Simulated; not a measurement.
We consider zinc-blende HgSe, described by r²SCAN (plane waves, PAW).

Run with plane-wave cutoff 600 eV, 24×24×24 k mesh, Fermi–Dirac smearing 0.05 eV, finite displacements, scalar-relativistic PAW data made under PBE.

The cell has the measured lattice: a = b = c = 6.085 Å, α = β = γ = 90.00°.

Problem. Give the computed TO(Γ) frequency.

Solution. 
TO(Γ) frequency: 130 cm⁻¹

Note: the solid has no gap at this level, which affects its response; the cell isn't this level's own, so it is under some stress, which shifts stiffness and frequencies.

Spin–orbit coupling is not included; it can shift volumes and moduli of such heavy elements.

Computing time: roughly 120 core-minutes.
